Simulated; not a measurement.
in.yaml

```yaml
crystal:
  periodic: [false, false, false]
  atoms:
    - {symbol: N, position_ang: [0.000000, 0.000000, 0.000000]}
    - {symbol: H, position_ang: [1.024021, 0.013755, -0.000070]}
    - {symbol: H, position_ang: [-0.523923, 0.879946, -0.002762]}
    - {symbol: H, position_ang: [-0.500098, -0.893701, 0.002832]}
basis:
  gaussian: {orbitals: def2-SVP}
total_charge: 1
magnetization: {spin_polarized: false, initial_magnetization: 1}
correlation: {active_space: {ras: {orbitals: [3, 1, 24], electrons: 27, max_holes: 2, max_particles: 2}, fixed_orbitals: true}}
```

```sh
$ dft run in.yaml --threads 1 --pin off --events-out ev --progress --plain --max-ram 2393MiB
```

Task: How does this run end?

Result: Stopped by an error. The input was made wrong on purpose (electron count of the space is wrong), so the run isn't a sound calculation of what was asked.
```
302 factors; integrals over basis functions are off by at most 1.2e-3 eV
mean field evaluation 1: about -1517.6246 eV, gradient 2.8e1 eV
mean field evaluation 2: about -1517.6241 eV, gradient 2.8e1 eV
mean field evaluation 4: about -1519.2760 eV, gradient 1.5e0 eV
mean field evaluation 8: about -1519.2836 eV, gradient 6.6e-5 eV
mean field -1519.28360102 eV, -55.8326425300 hartree, gradient 5.0e-7 eV, S^2 0.750000; 0 other end points of the search recorded, 0 dependent functions left out
reference -1519.28360102 eV, -55.8326425300 hartree; 5, 4 occupied and 24, 25 virtual orbitals, 302 factors
Error: 27 electrons in 28 orbitals form no window around the highest filled level of the reference
```

The run behind this (4 atoms in its input) lasted 0.09 s of wall time on one thread of Intel Xeon Platinum 8488C. The host was shared, and the program was a development build.
